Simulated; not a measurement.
Input for the program: R-B97M-V/def2-TZVPPD on H2O (SMILES O). Files ending in .json are basis or fitting sets from the Basis Set Exchange.

Input:
```yaml
crystal:
  periodic: [false, false, false]
  atoms:
    - {symbol: O, position_ang: [0.21157495, 0.56181731, 0.17730787]}
    - {symbol: H, position_ang: [0.72367650, -0.15697846, -0.20989852]}
    - {symbol: H, position_ang: [-0.66149254, 0.51654990, -0.22834170]}
basis:
  gaussian:
    orbitals: def2-TZVPPD.json
hamiltonian:
  xc: {name: B97M-V}
scf: {lower_state_search: off}
```

Question: What total energy does the run end on?

Answer: -76.4390 hartree.
